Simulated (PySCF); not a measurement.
## Telling isomers of C₄H₆O apart by NMR

- PBE0-D3(BJ)/def2-SVP structure
- PBE0/pcSseg-1 with gauge-including orbitals
- J couplings at B3LYP/pcJ-1 (spin–dipole term left out of most H,H and C,H couplings)
- run in PySCF
- no solvent, one averaged value for each set of equivalent atoms, no relativistic terms, a single conformation

δ = σ(ref) − σ, references computed at the same level: TMS for 1H, 13C. Multiplet labels drop J under 1 Hz and among equivalent protons, and merge close values. Unscaled 3J(H,H) run several per cent high. Shifts are as computed. Against solution values, carbons near 30 ppm lie about +2 ppm off and those near 130 ppm about +5 ppm. Of 1211 compounds with measured shifts, 218 miss one by over three times the rms of a fit or turn the order of signals round; such compounds aren't used in these exercises. Across acyclic CH2–CH2 and CH–CH2 bonds, 3J(H,H) assumes equally populated rotamers. OH and NH positions are gas-phase values without hydrogen bonding to other molecules.

(1) Tabulate the signals of `C#CCCO`, `CC(C)=C=O`, `COC1C=C1` and their relative energies.

(2) What is the quickest way to tell C#CCCO from CC(C)=C=O?

(3) What is the quickest way to tell C#CCCO from COC1C=C1?

(4) What is the quickest way to tell CC(C)=C=O from COC1C=C1?

## Answers

(1) 
```json
{"SMILES": "C#CCCO", "carbon types": "1×C 1×CH 2×CH2", "δC": "83.7, 75.2, 64.8, 23.0", "δH": "3.71 (t, 2H), 2.42 (td, 2H), 1.77 (t, 1H), 0.12 (br s, 1H)", "E rel. (kcal/mol)": "32.9"}
{"SMILES": "CC(C)=C=O", "carbon types": "2×C 2×CH3", "δC": "208.2, 19.5, 14.1", "δH": "1.64 (s, 6H)", "E rel. (kcal/mol)": "0.0"}
{"SMILES": "COC1C=C1", "carbon types": "3×CH 1×CH3", "δC": "129.7, 54.9, 53.2", "δH": "7.84 (d, 2H), 3.52 (t, 1H), 3.19 (s, 3H)", "E rel. (kcal/mol)": "52.4"}
```

Energies are electronic energies at PBE0/pcSseg-1 on these geometries, without zero-point or thermal terms, each for the one conformer computed, which needn't be the lowest.

(2) Count the carbon signals: 4 against 3. The first has an alkyne carbon (C) at 83.7 ppm, the second a central carbon of a ketene (C) at 208.2 ppm. In the proton spectra the most deshielded non-exchanging signals are 3.71 (t, J = 8.6 Hz, 2H) and 1.64 (s, 6H).

(3) Count the carbon signals: 4 against 3. The first has an alkyne carbon (C) at 83.7 ppm, the second a methyl carbon bonded to O (CH3) at 54.9 ppm. Their most deshielded carbons lie at 83.7 and 129.7 ppm. In the proton spectra the most deshielded non-exchanging signals are 3.71 (t, J = 8.6 Hz, 2H) and 7.84 (d, J = 1.9 Hz, 2H).

(4) Both give the same number of carbon signals, but DEPT or the intensities differ. The first has a central carbon of a ketene (C) at 208.2 ppm, the second an alkene CH at 129.7 ppm. In the proton spectra the most deshielded non-exchanging signals are 1.64 (s, 6H) and 7.84 (d, J = 1.9 Hz, 2H).

Wall times with 11 atoms in the input: PBE0/pcSseg-1 NMR shielding (3 runs), 5.7 to 8.4 s each; B3LYP/pcJ-1 indirect spin-spin coupling (3 runs), 12 to 17 s each. They ran on one thread of Arm Neoverse V2 (where recorded). This isn't a like-for-like benchmark. Some hosts were shared with other jobs.
